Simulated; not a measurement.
in.yaml

```yaml
crystal:
  periodic: [false, false, false]
  atoms:
    - {symbol: As, position_ang: [0.000000, -0.044539, -0.016712]}
    - {symbol: H, position_ang: [0.000000, 1.028160, -1.107611]}
    - {symbol: H, position_ang: [0.000000, 2.282517, 2.349840]}
basis:
  gaussian: {orbitals: 6-31G}
total_charge: 1
correlation: {active_space: {window: {electrons: 6, orbitals: 2}}}
```

```sh
$ dft run in.yaml --threads 1 --pin off --events-out ev --progress --plain --max-ram 2393MiB
```

(1) What does the program do with this input?

## Answers

(1) Stopped by an error. The input was made wrong on purpose (impossible active window), so the run isn't a sound calculation of what was asked.
```
317 factors; integrals over basis functions are off by at most 5.7e-4 eV
mean field evaluation 1: about -60801.5591 eV, gradient 1.2e1 eV
mean field evaluation 2: about -60801.5761 eV, gradient 1.2e1 eV
mean field evaluation 4: about -60802.9169 eV, gradient 2.0e0 eV
mean field evaluation 8: about -60802.9392 eV, gradient 9.5e-4 eV
mean field evaluation 16: about -60800.2515 eV, gradient 3.1e-1 eV
mean field evaluation 32: about -60800.2509 eV, gradient 1.5e-5 eV
mean field evaluation 64: about -60802.8826 eV, gradient 2.6e0 eV
mean field -60802.93916964 eV, -2234.4668007718 hartree, gradient 7.4e-6 eV, S^2 0.000000; 6 other end points of the search recorded, 0 dependent functions left out
reference -60802.93916964 eV, -2234.4668007718 hartree; 17, 17 occupied and 16, 16 virtual orbitals, 317 factors
Error: 6 electrons in 2 orbitals form no window around the highest filled level of the reference
```

Timing: the calculation behind this (3 atoms in its input) lasted 0.51 s of wall time on one thread of Arm Neoverse V1. The host was shared, and the program was a development build.
